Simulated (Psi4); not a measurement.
**C3H8S (1-propanethiol) at PBE/def2-SVP**

What is the energy change on altering one bond length of C3H8S (1-propanethiol) at PBE/def2-SVP? 

The results are computed with Psi4 1.11.

## (1) The system as given

The species is C3H8S (12 atoms), meant as a singlet with charge 0. As SMILES, `CCCS`. The coordinates come from a PBE0-D4/def2-TZVP relaxation. This is one conformer, not always the lowest.

Bond lengths: C1–C2 1.517 Å, C2–C3 1.519 Å, C3–S4 1.814 Å, C1–H5 1.094 Å, C1–H6 1.092 Å, C1–H7 1.092 Å, C2–H8 1.097 Å, C2–H9 1.094 Å, C3–H10 1.092 Å, C3–H11 1.093 Å, S4–H12 1.342 Å. Some angles: C1–C2–C3 113.9°, C2–C3–S4 115.3°, C1–C2–H8 109.5°, C1–C2–H9 109.9°, C3–C2–H8 107.6°, C3–C2–H9 109.0°, C2–C1–H5 111.2°, C2–C1–H6 111.2°, C2–C1–H7 111.1°, C2–C3–H10 110.3°.

## (2) The energy at PBE/def2-SVP

Contents of job.inp:

```
memory 1600 mb

molecule molecule1 {
  0 1
  C     -2.42508554    -0.71658415    -0.51551729
  C      0.08541562    -1.36967350     0.70600168
  C      2.23101066     0.39041742    -0.02966870
  S      1.90994619     3.62543957     1.05805766
  H     -2.26691546    -0.67992346    -2.57701952
  H     -3.10047365     1.13251287     0.10639158
  H     -3.87299369    -2.10137545    -0.02286569
  H      0.63797154    -3.29190291     0.16383926
  H     -0.11130487    -1.36683891     2.76429138
  H      4.00168404    -0.24415262     0.82127497
  H      2.51787109     0.40213372    -2.07454134
  H      0.04837699     4.32350440    -0.51495037
  units bohr
  symmetry c1
}

set globals {
  basis def2-SVP
  reference rks
  puream true
  e_convergence 1e-09
  d_convergence 1e-08
  scf_type pk
  dft_radial_points 99
  dft_spherical_points 590
}

E, wfn = energy("pbe", return_wfn=True)
oeprop(wfn, "DIPOLE", "MAYER_INDICES", "MULLIKEN_CHARGES")
```

The run is started by

```console
$ psi4 job.inp job.out -n 1
```

job.out:

```text
[...]
  Running in c1 symmetry.
[...]
  Nuclear repulsion =  167.166507723071732
[...]
  Multiplicity = 1
[...]
  Nalpha       = 21
  Nbeta        = 21
[...]
    Number of basis functions: 100
[...]
   @RKS iter   1:  -516.24779014543878    1.14855e-01   9.56723e-03 DIIS/ADIIS
[...]
   @RKS iter  12:  -516.76419178158778   -1.48930e-11   7.57911e-09 DIIS
[...]
    Orbital Energies [Eh]
    ---------------------
    Doubly Occupied:
       1A    -88.016711     2A     -9.922045     3A     -9.897954
       4A     -9.888554     5A     -7.661293     6A     -5.689935
       7A     -5.685803     8A     -5.677394     9A     -0.734669
      10A     -0.664122    11A     -0.590633    12A     -0.514801
      13A     -0.424862    14A     -0.406730    15A     -0.368179
      16A     -0.364094    17A     -0.317653    18A     -0.304743
      19A     -0.299313    20A     -0.278556    21A     -0.195024
[...]
  @RKS Final Energy:  -516.76419178158778
   => Energetics <=
    Nuclear Repulsion Energy =            167.1665077230717316
    One-Electron Energy =               -1040.3713478569013660
    Two-Electron Energy =                 401.0271431479250168
    DFT Exchange-Correlation Energy =     -44.5864947956831230
    Empirical Dispersion Energy =           0.0000000000000000
    VV10 Nonlocal Energy =                  0.0000000000000000
    Total Energy =                       -516.7641917815877832
[...]
 Multipole Moments:
 ------------------------------------------------------------------------------------
     Multipole            Electronic (a.u.)      Nuclear  (a.u.)        Total (a.u.)
 ------------------------------------------------------------------------------------
 L = 1.  Multiply by 2.5417464519 to convert [e a0] to [Debye]
 Dipole X            :          3.8580428           -4.0548080           -0.1967653
 Dipole Y            :          5.3197231           -5.7643896           -0.4446665
 Dipole Z            :          2.0962701           -2.4493915           -0.3531215
 Magnitude           :                                                    0.6009489
[...]
  Mulliken Charges: (a.u.)
   Center  Symbol    Alpha    Beta     Spin     Total
       1     C     3.02054  3.02054  0.00000 -0.04109
       2     C     2.99914  2.99914  0.00000  0.00172
       3     C     3.07519  3.07519  0.00000 -0.15038
       4     S     8.05080  8.05080  0.00000 -0.10160
       5     H     0.49093  0.49093  0.00000  0.01814
       6     H     0.49121  0.49121  0.00000  0.01757
       7     H     0.48604  0.48604  0.00000  0.02792
       8     H     0.49085  0.49085  0.00000  0.01829
       9     H     0.48808  0.48808  0.00000  0.02384
      10     H     0.46858  0.46858  0.00000  0.06283
      11     H     0.47160  0.47160  0.00000  0.05681
[...]
```

Run time: 38 s. Hardware: 1 thread of Intel Xeon Platinum 8488C (Sapphire Rapids), shared host; peak memory 0.76 GiB.

## (3) The distorted shape

Contents of calc.inp:

```
memory 1600 mb

molecule geom {
  0 1
  C     -1.325149    -0.388900     0.272633
  C      0.003351    -0.734500     0.919033
  C      1.138751     0.196900     0.529733
  S      0.968851     1.908800     1.105333
  H     -1.199600    -0.359800    -1.363700
  H     -1.682549     0.589600     0.601733
  H     -2.091349    -1.121700     0.533333
  H      0.295751    -1.751700     0.632133
  H     -0.100749    -0.733000     2.008233
  H      2.075751    -0.138900     0.980033
  H      1.290551     0.203100    -0.552367
  H     -0.016249     2.278200     0.272933
  symmetry c1
}

set globals {
  basis def2-SVP
  reference rks
  puream true
  e_convergence 1e-09
  d_convergence 1e-08
  scf_type pk
  dft_radial_points 99
  dft_spherical_points 590
}

e_tot, wfn = energy("pbe", return_wfn=True)
oeprop(wfn, "LOWDIN_CHARGES", "MULLIKEN_CHARGES", "WIBERG_LOWDIN_INDICES")
```

The run is started by

```console
$ psi4 calc.inp calc.out -n 1
```

calc.out:

```text
[...]
  Running in c1 symmetry.
[...]
  Nuclear repulsion =  165.495092088764380
[...]
  Multiplicity = 1
[...]
  Nalpha       = 21
  Nbeta        = 21
[...]
    Number of basis functions: 100
[...]
   @RKS iter   1:  -516.11664225775394    1.12734e-01   9.87881e-03 ADIIS/DIIS
[...]
   @RKS iter  13:  -516.69775238710736   -9.09495e-13   1.83508e-09 DIIS
[...]
    Orbital Energies [Eh]
    ---------------------
    Doubly Occupied:
       1A    -88.018561     2A     -9.928956     3A     -9.924262
       4A     -9.906195     5A     -7.663146     6A     -5.691772
       7A     -5.687627     8A     -5.679294     9A     -0.737105
      10A     -0.663668    11A     -0.587418    12A     -0.511319
      13A     -0.426367    14A     -0.411595    15A     -0.369206
      16A     -0.349921    17A     -0.323860    18A     -0.306218
      19A     -0.283134    20A     -0.269015    21A     -0.197340
[...]
  @RKS Final Energy:  -516.69775238710736
   => Energetics <=
    Nuclear Repulsion Energy =            165.4950920887643804
    One-Electron Energy =               -1036.9197273482998298
    Two-Electron Energy =                 399.1825717625175685
    DFT Exchange-Correlation Energy =     -44.4556888900895402
    Empirical Dispersion Energy =           0.0000000000000000
    VV10 Nonlocal Energy =                  0.0000000000000000
    Total Energy =                       -516.6977523871073572
[...]
 Multipole Moments:
 ------------------------------------------------------------------------------------
     Multipole            Electronic (a.u.)      Nuclear  (a.u.)        Total (a.u.)
 ------------------------------------------------------------------------------------
 L = 1.  Multiply by 2.5417464519 to convert [e a0] to [Debye]
 Dipole X            :          3.8675379           -4.0197506           -0.1522127
 Dipole Y            :          5.3080181           -5.7562638           -0.4482458
 Dipole Z            :          2.8082362           -2.9063072           -0.0980710
 Magnitude           :                                                    0.4834366
[...]
  Mulliken Charges: (a.u.)
   Center  Symbol    Alpha    Beta     Spin     Total
       1     C     3.05450  3.05450  0.00000 -0.10899
       2     C     2.99000  2.99000  0.00000  0.02000
       3     C     3.07046  3.07046  0.00000 -0.14092
       4     S     8.05214  8.05214  0.00000 -0.10428
       5     H     0.50127  0.50127  0.00000 -0.00254
       6     H     0.48174  0.48174  0.00000  0.03651
       7     H     0.47663  0.47663  0.00000  0.04674
       8     H     0.48630  0.48630  0.00000  0.02740
       9     H     0.48371  0.48371  0.00000  0.03259
      10     H     0.46854  0.46854  0.00000  0.06291
      11     H     0.46985  0.46985  0.00000  0.06030
[...]
```

It took 37 s on 1 thread of Intel Xeon Platinum 8488C (Sapphire Rapids), shared host; peak memory 0.77 GiB.

## (4) What came out

Level: PBE/def2-SVP.

```
                                                         quantity          value
                                        first shape: total energy  -516.76419 Eh
                                       first shape: dipole moment         1.53 D
                                         first shape: HOMO energy       -5.31 eV
                                         first shape: LUMO energy        0.20 eV
                                       first shape: HOMO–LUMO gap        5.51 eV
                                    distorted shape: total energy  -516.69775 Eh
                                   distorted shape: dipole moment         1.23 D
                                     distorted shape: HOMO energy       -5.37 eV
                                     distorted shape: LUMO energy       -0.98 eV
                                   distorted shape: HOMO–LUMO gap        4.39 eV
energy change with the C1–H5 bond stretched from 1.094 to 1.641 Å       1.808 eV
```

In words: With the C1–H5 bond stretched from 1.094 to 1.641 Å the energy rises by 1.81 eV (174 kJ/mol). The first shape isn't relaxed at this level, so the change isn't measured from a minimum.
